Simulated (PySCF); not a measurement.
Molecule: SMILES C/C=C\C(F)F, C4H6F2.

Molfile (atoms numbered from 1):
```
C4H6F2
     RDKit          3D

 12 11  0  0  0  0  0  0  0  0999 V2000
    1.6001   -0.2441    0.0219 C   0  0  0  0  0  0  0  0  0  0  0  0
    0.5930    0.7796   -0.3816 C   0  0  0  0  0  0  0  0  0  0  0  0
   -0.7349    0.6970   -0.2589 C   0  0  0  0  0  0  0  0  0  0  0  0
   -1.4749   -0.4593    0.3405 C   0  0  0  0  0  0  0  0  0  0  0  0
   -1.1281   -1.6345   -0.2466 F   0  0  0  0  0  0  0  0  0  0  0  0
   -2.8038   -0.2884    0.1620 F   0  0  0  0  0  0  0  0  0  0  0  0
    1.1500   -1.1315    0.4842 H   0  0  0  0  0  0  0  0  0  0  0  0
    2.1721   -0.5827   -0.8577 H   0  0  0  0  0  0  0  0  0  0  0  0
    2.3337    0.1908    0.7206 H   0  0  0  0  0  0  0  0  0  0  0  0
    0.9954    1.6950   -0.8315 H   0  0  0  0  0  0  0  0  0  0  0  0
   -1.3726    1.5228   -0.5874 H   0  0  0  0  0  0  0  0  0  0  0  0
   -1.2943   -0.5735    1.4260 H   0  0  0  0  0  0  0  0  0  0  0  0
  1  2  1  0
  2  3  2  0
  3  4  1  0
  4  5  1  0
  4  6  1  0
  1  7  1  0
  1  8  1  0
  1  9  1  0
  2 10  1  0
  3 11  1  0
  4 12  1  0
M  END
```

Geometry PBE0-D3(BJ)/def2-SVP throughout; GIAO in PySCF 2.14, gas phase, one conformer, non-relativistic; equivalent atoms averaged; functional PBE0.

Problem. How do the absolute shieldings σ depend on the basis set? (ppm; last column core-seconds on 1 thread of an Arm Neoverse V1, shared host)

Solution. 
| basis set | functions | C2 | C3 | C4 | C1 | F5/F6 | H12 | H10 | H11 | H7/H8/H9 | core-s |
| --- | --- | --- | --- | --- | --- | --- | --- | --- | --- | --- | --- |
| pcSseg-0 | 66 | 45.4 | 52.3 | 66.8 | 174.1 | 323.5 | 25.86 | 26.67 | 27.07 | 30.79 | 4.6 |
| 6-31G* | 96 | 64.0 | 70.3 | 84.3 | 177.9 | 324.8 | 25.46 | 25.99 | 26.36 | 30.22 | 6.8 |
| cc-pVDZ | 114 | 60.3 | 67.6 | 85.3 | 179.8 | 321.5 | 24.97 | 25.38 | 25.73 | 29.53 | 8.2 |
| def2-SVP | 114 | 58.4 | 66.2 | 82.3 | 178.4 | 327.3 | 25.15 | 25.49 | 25.85 | 29.63 | 7.9 |
| aug-cc-pVDZ | 192 | 58.2 | 67.2 | 84.1 | 178.6 | 312.8 | 24.78 | 25.14 | 25.47 | 29.46 | 18 |
| 6-311+G(2d,p) | 198 | 44.3 | 53.6 | 72.2 | 169.9 | 301.7 | 24.96 | 25.35 | 25.69 | 29.67 | 19 |
| def2-TZVP | 222 | 43.0 | 52.4 | 69.4 | 169.2 | 303.7 | 25.03 | 25.31 | 25.63 | 29.63 | 23 |
| cc-pVTZ | 264 | 45.0 | 54.1 | 70.9 | 170.2 | 306.8 | 24.87 | 25.16 | 25.47 | 29.43 | 28 |
| IGLO-III | 270 | 36.6 | 46.3 | 65.3 | 166.4 | 300.3 | 24.80 | 25.21 | 25.51 | 29.50 | 29 |

Problem. Which nucleus moves most, in ppm?

Solution. C2 (alkene CH): from 36.6 ppm with IGLO-III to 64.0 ppm with 6-31G*. The smallest spread is 1.08 ppm, at H12. Proton shifts span only some 12 ppm, so a few tenths of a ppm matter as much there as several ppm in carbon.

Problem. Taking the largest basis, IGLO-III (270 functions), as the yardstick, rank the others by their worst heavy-atom deviation.

Solution. def2-TZVP 6.3 ppm (222 functions), 6-311+G(2d,p) 7.7 ppm (198 functions), cc-pVTZ 8.4 ppm (264 functions), aug-cc-pVDZ 21.6 ppm (192 functions), pcSseg-0 23.2 ppm (66 functions), cc-pVDZ 23.7 ppm (114 functions), def2-SVP 27.0 ppm (114 functions), 6-31G* 27.4 ppm (96 functions).

A small basis that lands close on one nucleus may do so by chance; judge by the trend and by all nuclei.
